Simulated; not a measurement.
Results of HSE06 (PAW) for bcc Ta.

A relaxed, unreconstructed slab of the (111) face has 12 atoms, two equal faces of 18.931 Å² each and an energy of -119185.6134 eV. A bulk cell of 3 atoms with the same orientation and in-plane k mesh has -29798.1949 eV. Energies are extrapolated to zero smearing.

Run with plane-wave cutoff 500 eV, 6×6×1 k mesh (along the axes of the cell as run), Fermi–Dirac smearing 0.1 eV, scalar-relativistic PAW data made under PBE.

Worked out: γ = (E_slab − N E_bulk per atom)/2A = [-119185.6134 − 12 × (-29798.1949/3)]/(2 × 18.931) = 0.1893 eV/Å². With 16.022 J/m² per eV/Å² this is 3.03 J/m², or 3.58 eV per surface cell and face.

Note: exact exchange on metals is sensitive to the k mesh and can open a false gap; the run warned that the count of filled bands differs between k points; the run warned that its SCF threshold was loose for the stress; the run warned that its exchange threshold was loose for the stress.
